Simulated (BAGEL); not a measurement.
# BNH2Cl (SMILES N[B]Cl): ROHF/6-31G(d) (density fitting with qzvpp-jkfit, spherical functions)

Aim: the energy change on altering one bond length of BNH2Cl at ROHF/6-31G* (density fitting with qzvpp-jkfit, spherical functions), from 2 runs. 

The results are computed with BAGEL 1.2.2.

2 further runs of the same task are left out: 1 that didn't finish, 1 set aside as unsound or not needed. Runs told in other sessions of the task aren't counted.

## 1. The system as given

The species is BNH2Cl (5 atoms), meant as a doublet with charge 0. SMILES: `N[B]Cl`. Geometry: relaxed at PBE0-D4/def2-TZVP. This is one conformer, not always the lowest.

Bond lengths: N1–B2 1.376 Å, B2–Cl3 1.746 Å, N1–H4 1.005 Å, N1–H5 1.010 Å. Angles: N1–B2–Cl3 124.3°, B2–N1–H4 122.3°, B2–N1–H5 123.4°, H4–N1–H5 114.3°.

## 2. A single-point energy at ROHF/6-31G(d) (density fitting with qzvpp-jkfit, spherical functions)

input.json reads:

```json
{ "bagel" : [

{
  "title" : "molecule",
  "basis" : "6-31gs.json",
  "df_basis" : "qzvpp-jkfit",
  "angstrom" : true,
  "geometry" : [
    { "atom" : "N", "xyz" : [      -0.334000,       0.412100,      -0.256700 ] },
    { "atom" : "B", "xyz" : [      -0.098400,      -0.544600,       0.704400 ] },
    { "atom" : "Cl", "xyz" : [       1.343200,      -1.526200,       0.784600 ] },
    { "atom" : "H", "xyz" : [      -1.176700,       0.959900,      -0.273100 ] },
    { "atom" : "H", "xyz" : [       0.315800,       0.625100,      -1.000600 ] }
  ]
},

{ "title" : "rohf", "nopen" : 1 },

{ "title" : "print", "file" : "orbitals.molden", "orbitals" : true }

]}
```

The basis set 6-31G* is read from a file made from the Basis Set Exchange's data (not shown).

Launch:

```sh
$ BAGEL_NUM_THREADS=1 BAGEL input.json > input.out
```

The log of the run:

```text
* using 1 threads per process

  ===============================================================
  ===============================================================

  *** Geometry ***

  { "atom" : "N", "xyz" : [     -0.631169,      0.778756,     -0.485093 ] },
  { "atom" : "B", "xyz" : [     -0.185949,     -1.029145,      1.331123 ] },
  { "atom" : "Cl", "xyz" : [      2.538280,     -2.884100,      1.482679 ] },
  { "atom" : "H", "xyz" : [     -2.223641,      1.813948,     -0.516084 ] },
  { "atom" : "H", "xyz" : [      0.596776,      1.181268,     -1.890860 ] },

  Number of auxiliary basis functions:      316

  Since a DF basis is specified, we compute 2- and 3-index integrals:
    o Being stored without compression. Storage requirement is 0.006 GB

  Number of basis functions:       50
  Number of electrons      :       31

    * METHOD: MOLECULE                             0.08

  *** Open-shell HF ***

  === Nuclear Repulsion ===
    77.6180760985

      * DIIS with orbital gradients will be used.

  === ROHF iteration (6-31gs.json) ===
      0       -539.65674213          0.04922397           0.03
      1       -539.76320776          0.02743722           0.03
      2       -539.78986671          0.01528152           0.03
      3       -539.80098592          0.00187161           0.03
      4       -539.80171884          0.00036401           0.03
      5       -539.80184010          0.00010965           0.04
      6       -539.80186023          0.00003240           0.04
      7       -539.80186358          0.00000911           0.03
      8       -539.80186472          0.00000361           0.03
      9       -539.80186491          0.00000108           0.04
     10       -539.80186496          0.00000041           0.04
     11       -539.80186497          0.00000018           0.03
     12       -539.80186497          0.00000005           0.03
     13       -539.80186497          0.00000002           0.04
     14       -539.80186497          0.00000001           0.03
    * SCF iteration converged.

    * S^2 (ROHF) is 0.7500

    * Permanent dipole moment:
           (    0.514706,    -0.848462,     0.621580) a.u.

    * METHOD: ROHF                                 0.62

    * METHOD: PRINT                                0.01

  ===============================================================
```

It took 0.85 s on 1 thread of Arm Neoverse V1, shared host.

## 3. The distorted shape at the same level

hf.json reads:

```json
{ "bagel" : [

{
  "title" : "molecule",
  "basis" : "6-31gs.json",
  "df_basis" : "qzvpp-jkfit",
  "angstrom" : "true",
  "geometry" : [
    { "atom" : "N", "xyz" : [   -0.404675,    0.699090,   -0.545010 ] },
    { "atom" : "B", "xyz" : [   -0.098400,   -0.544600,    0.704400 ] },
    { "atom" : "Cl", "xyz" : [    1.343200,   -1.526200,    0.784600 ] },
    { "atom" : "H", "xyz" : [   -1.247375,    1.246890,   -0.561410 ] },
    { "atom" : "H", "xyz" : [    0.245125,    0.912090,   -1.288910 ] }
  ]
},
{ "title" : "rohf", "nopen" : 1 },
{ "title" : "print", "file" : "orbitals.molden", "orbitals" : "true" }

]}
```

The basis set 6-31G* is read from a file made from the Basis Set Exchange's data (not shown).

Launch:

```sh
$ BAGEL_NUM_THREADS=1 BAGEL hf.json > hf.out
```

The log of the run:

```text
* using 1 threads per process

  ===============================================================
  ===============================================================

  *** Geometry ***

  { "atom" : "N", "xyz" : [     -0.764725,      1.321089,     -1.029920 ] },
  { "atom" : "B", "xyz" : [     -0.185949,     -1.029145,      1.331123 ] },
  { "atom" : "Cl", "xyz" : [      2.538280,     -2.884100,      1.482679 ] },
  { "atom" : "H", "xyz" : [     -2.357197,      2.356281,     -1.060911 ] },
  { "atom" : "H", "xyz" : [      0.463219,      1.723600,     -2.435687 ] },

  Number of auxiliary basis functions:      316

  Since a DF basis is specified, we compute 2- and 3-index integrals:
    o Being stored without compression. Storage requirement is 0.006 GB

  Number of basis functions:       50
  Number of electrons      :       31

    * METHOD: MOLECULE                             0.08

  *** Open-shell HF ***

  === Nuclear Repulsion ===
    70.9418547075

      * DIIS with orbital gradients will be used.

  === ROHF iteration (6-31gs.json) ===
      0       -539.53187379          0.05421279           0.03
      1       -539.63826654          0.04000754           0.03
      2       -539.68637701          0.02733276           0.03
      3       -539.72403386          0.00256869           0.03
      4       -539.72628182          0.00088687           0.03
      5       -539.72672791          0.00029737           0.03
      6       -539.72681081          0.00007971           0.03
      7       -539.72683110          0.00002342           0.03
      8       -539.72683356          0.00000936           0.03
      9       -539.72683415          0.00000310           0.03
     10       -539.72683417          0.00000099           0.03
     11       -539.72683416          0.00000036           0.03
     12       -539.72683413          0.00000012           0.03
     13       -539.72683413          0.00000005           0.03
     14       -539.72683413          0.00000002           0.03
     15       -539.72683413          0.00000001           0.03
    * SCF iteration converged.

    * S^2 (ROHF) is 0.7500

    * Permanent dipole moment:
           (    0.227271,    -0.276391,     0.157557) a.u.

    * METHOD: ROHF                                 0.53

    * METHOD: PRINT                                0.01

  ===============================================================
```

It took 0.75 s on 1 thread of Arm Neoverse V1, shared host.

## 4. Results

Level: ROHF/6-31G* (density fitting with qzvpp-jkfit, spherical functions).

| quantity | value |
| --- | --- |
| first shape: total energy | -539.80186 Eh |
| first shape: dipole moment | 2.98 D |
| first shape: ⟨S²⟩ | 0.750 |
| distorted shape: total energy | -539.72683 Eh |
| distorted shape: dipole moment | 0.99 D |
| distorted shape: ⟨S²⟩ | 0.750 |
| energy change with the N1–B2 bond stretched from 1.376 to 1.789 Å | 2.042 eV |

In words: With the N1–B2 bond stretched from 1.376 to 1.789 Å the energy rises by 2.04 eV (47 kcal/mol). The first shape isn't relaxed at this level, so the change isn't measured from a minimum.
